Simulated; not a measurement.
The gradient vanishes at this geometry of SO2.

```xyz
3

S      0.0000     0.0000     0.0000
O      0.0000     0.0000     1.4819
O      0.0000     0.0000    -1.4819
```
Charge 0, spin multiplicity 1.

A frequency calculation with PBE-D3(BJ)/def2-TZVP, restricted follows. What does it show?

Saddle of order 2, 659i, 659i cm⁻¹. Vibrational wavenumbers (cm⁻¹): 659i, 659i, 870, 1220. The lowest imaginary mode moves mainly O2, O3, S1. Stepping along it and relaxing lowers the energy by 233.9 kJ/mol: the bonds are kept, in a shape that is bent, 119° (that point against this one: sorted bond angles differing by up to 61°), and the point group is then C2v (minimum). The finite-difference Hessian keeps the D3 coordination weights fixed.
